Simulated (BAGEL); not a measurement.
**C3H4OS (SMILES S=C1CCO1) at HF/6-31G(d) (density fitting with qzvpp-jkfit, spherical functions)**

What is the energy change on altering one bond length of C3H4OS at HF/6-31G* (density fitting with qzvpp-jkfit, spherical functions)? 

Program for the calculation: BAGEL 1.2.2.

**1. Starting point**

C3H4OS: 9 atoms, total charge 0, spin state singlet. As SMILES, `S=C1CCO1`. The coordinates come from a GFN2-xTB relaxation.

Bond lengths: S1–C2 1.604 Å, C2–C3 1.506 Å, C3–C4 1.534 Å, C2–O5 1.352 Å, C4–O5 1.438 Å, C3–H6 1.088 Å, C3–H7 1.087 Å, C4–H8 1.090 Å, C4–H9 1.090 Å. Some angles: S1–C2–C3 136.1°, S1–C2–O5 129.2°, C3–C2–O5 94.7°, C2–C3–C4 82.9°, C3–C4–O5 90.1°, C2–O5–C4 92.3°, C2–C3–H6 114.8°, C2–C3–H7 114.9°, C4–C3–H6 116.2°, C4–C3–H7 116.3°.

**2. A single-point energy at HF/6-31G(d) (density fitting with qzvpp-jkfit, spherical functions)**

input.json

```json
{ "bagel" : [

{
  "title" : "molecule",
  "basis" : "6-31gs.json",
  "df_basis" : "qzvpp-jkfit",
  "angstrom" : "true",
  "geometry" : [
    { "atom" : "S", "xyz" : [      -0.424670,       0.927340,      -2.506900 ] },
    { "atom" : "C", "xyz" : [      -0.334820,       0.383820,      -1.000000 ] },
    { "atom" : "C", "xyz" : [       0.764470,      -0.046730,      -0.064340 ] },
    { "atom" : "C", "xyz" : [      -0.406350,      -0.280920,       0.898850 ] },
    { "atom" : "O", "xyz" : [      -1.329030,       0.158940,      -0.112530 ] },
    { "atom" : "H", "xyz" : [       1.311670,      -0.932100,      -0.379700 ] },
    { "atom" : "H", "xyz" : [       1.465410,       0.737430,       0.210890 ] },
    { "atom" : "H", "xyz" : [      -0.599280,      -1.316420,       1.180630 ] },
    { "atom" : "H", "xyz" : [      -0.447390,       0.368650,       1.773090 ] }
  ]
},

{
  "title" : "hf"
},

{
  "title" : "print",
  "file" : "orbitals.molden",
  "orbitals" : "true"
}

]}
```

The basis set 6-31G* is read from a file made from the Basis Set Exchange's data (not shown).

Run with:

```
$ BAGEL_NUM_THREADS=1 BAGEL input.json > input.out
```

Standard output:

```text
* using 1 threads per process

  ===============================================================
  ===============================================================

  *** Geometry ***

  { "atom" : "S", "xyz" : [     -0.802510,      1.752419,     -4.737354 ] },
  { "atom" : "C", "xyz" : [     -0.632718,      0.725315,     -1.889726 ] },
  { "atom" : "C", "xyz" : [      1.444639,     -0.088307,     -0.121585 ] },
  { "atom" : "C", "xyz" : [     -0.767890,     -0.530862,      1.698580 ] },
  { "atom" : "O", "xyz" : [     -2.511503,      0.300353,     -0.212651 ] },
  { "atom" : "H", "xyz" : [      2.478697,     -1.761414,     -0.717529 ] },
  { "atom" : "H", "xyz" : [      2.769224,      1.393541,      0.398524 ] },
  { "atom" : "H", "xyz" : [     -1.132475,     -2.487673,      2.231067 ] },
  { "atom" : "H", "xyz" : [     -0.845445,      0.696648,      3.350654 ] },

  Number of auxiliary basis functions:      502

  Since a DF basis is specified, we compute 2- and 3-index integrals:
    o Being stored without compression. Storage requirement is 0.027 GB

  Number of basis functions:       82
  Number of electrons      :       46

    * METHOD: MOLECULE                             0.24

  *** RHF ***

  === Nuclear Repulsion ===
   211.6243145523

      * DIIS with orbital gradients will be used.

  === RHF iteration (6-31gs.json) ===
      0       -588.12320244          0.01527592           0.07
      1       -588.21786101          0.00970494           0.07
      2       -588.25712802          0.00195842           0.07
      3       -588.25973676          0.00036707           0.07
      4       -588.25987383          0.00014435           0.07
      5       -588.25990024          0.00005454           0.07
      6       -588.25990457          0.00003254           0.06
      7       -588.25990597          0.00000959           0.07
      8       -588.25990616          0.00000573           0.07
      9       -588.25990620          0.00000239           0.07
     10       -588.25990620          0.00000091           0.07
     11       -588.25990620          0.00000035           0.07
     12       -588.25990621          0.00000019           0.07
     13       -588.25990621          0.00000008           0.07
     14       -588.25990621          0.00000003           0.07
     15       -588.25990621          0.00000002           0.07
     16       -588.25990621          0.00000001           0.07
    * SCF iteration converged.

    * Permanent dipole moment:
           (   -0.926378,     0.640821,    -1.572750) a.u.

    * METHOD: HF                                   1.34

    * METHOD: PRINT                                0.01

  ===============================================================
```

Wall time 1.8 s (1 thread of Arm Neoverse V2, shared host); peak memory 0.12 GiB.

**3. The distorted shape, same level**

input.json

```json
{ "bagel": [

{
  "title": "molecule",
  "basis": "6-31gs.json",
  "df_basis": "qzvpp-jkfit",
  "angstrom": "true",
  "geometry": [
    { "atom": "S", "xyz": [   -0.634924,    0.692123,   -2.589458 ] },
    { "atom": "C", "xyz": [   -0.545074,    0.148603,   -1.082558 ] },
    { "atom": "C", "xyz": [    0.554216,   -0.281947,   -0.146898 ] },
    { "atom": "C", "xyz": [   -0.616604,   -0.516137,    0.816292 ] },
    { "atom": "O", "xyz": [   -1.539284,   -0.076277,   -0.195088 ] },
    { "atom": "H", "xyz": [    1.101416,   -1.167317,   -0.462258 ] },
    { "atom": "H", "xyz": [    1.465410,    0.737430,    0.210890 ] },
    { "atom": "H", "xyz": [   -0.809534,   -1.551637,    1.098072 ] },
    { "atom": "H", "xyz": [   -0.657644,    0.133433,    1.690532 ] }
  ]
},
{
  "title": "hf"
},
{
  "title": "print",
  "file": "orbitals.molden",
  "orbitals": "true"
}

]}
```

The basis set 6-31G* is read from a file made from the Basis Set Exchange's data (not shown).

Run with:

```
$ BAGEL_NUM_THREADS=1 BAGEL input.json > input.out
```

Standard output:

```text
* using 1 threads per process

  ===============================================================
  ===============================================================

  *** Geometry ***

  { "atom" : "S", "xyz" : [     -1.199832,      1.307923,     -4.893366 ] },
  { "atom" : "C", "xyz" : [     -1.030041,      0.280819,     -2.045738 ] },
  { "atom" : "C", "xyz" : [      1.047316,     -0.532803,     -0.277597 ] },
  { "atom" : "C", "xyz" : [     -1.165213,     -0.975358,      1.542568 ] },
  { "atom" : "O", "xyz" : [     -2.908825,     -0.144143,     -0.368663 ] },
  { "atom" : "H", "xyz" : [      2.081375,     -2.205909,     -0.873541 ] },
  { "atom" : "H", "xyz" : [      2.769224,      1.393541,      0.398524 ] },
  { "atom" : "H", "xyz" : [     -1.529798,     -2.932169,      2.075055 ] },
  { "atom" : "H", "xyz" : [     -1.242767,      0.252152,      3.194642 ] },

  Number of auxiliary basis functions:      502

  Since a DF basis is specified, we compute 2- and 3-index integrals:
    o Being stored without compression. Storage requirement is 0.027 GB

  Number of basis functions:       82
  Number of electrons      :       46

    * METHOD: MOLECULE                             0.24

  *** RHF ***

  === Nuclear Repulsion ===
   210.3180019386

      * DIIS with orbital gradients will be used.

  === RHF iteration (6-31gs.json) ===
      0       -588.07850866          0.01521284           0.07
      1       -588.17372755          0.00976217           0.07
      2       -588.21386081          0.00198236           0.08
      3       -588.21662705          0.00036679           0.07
      4       -588.21677012          0.00015129           0.07
      5       -588.21679907          0.00005755           0.07
      6       -588.21680435          0.00003383           0.07
      7       -588.21680601          0.00001036           0.07
      8       -588.21680622          0.00000609           0.07
      9       -588.21680626          0.00000249           0.07
     10       -588.21680627          0.00000102           0.07
     11       -588.21680627          0.00000038           0.07
     12       -588.21680627          0.00000020           0.07
     13       -588.21680627          0.00000009           0.07
     14       -588.21680627          0.00000003           0.07
     15       -588.21680627          0.00000002           0.07
     16       -588.21680627          0.00000001           0.07
    * SCF iteration converged.

    * Permanent dipole moment:
           (   -0.866629,     0.670230,    -1.551479) a.u.

    * METHOD: HF                                   1.40

    * METHOD: PRINT                                0.01

  ===============================================================
```

It took 1.8 s on 1 thread of Arm Neoverse V2, shared host; peak memory 0.12 GiB.

**4. Summary of results**

Level: HF/6-31G* (density fitting with qzvpp-jkfit, spherical functions).

| quantity | value |
| --- | --- |
| first shape: total energy | -588.25991 Eh |
| first shape: dipole moment | 4.92 D |
| first shape: HOMO energy | -9.33 eV |
| first shape: LUMO energy | 2.58 eV |
| first shape: HOMO–LUMO gap | 11.92 eV |
| distorted shape: total energy | -588.21681 Eh |
| distorted shape: dipole moment | 4.83 D |
| distorted shape: HOMO energy | -9.37 eV |
| distorted shape: LUMO energy | 2.22 eV |
| distorted shape: HOMO–LUMO gap | 11.59 eV |
| energy change with the C3–H7 bond stretched from 1.087 to 1.413 Å | 1.173 eV |

What this shows: With the C3–H7 bond stretched from 1.087 to 1.413 Å the energy rises by 1.17 eV (113 kJ/mol). The first shape isn't relaxed at this level, so the change isn't measured from a minimum.
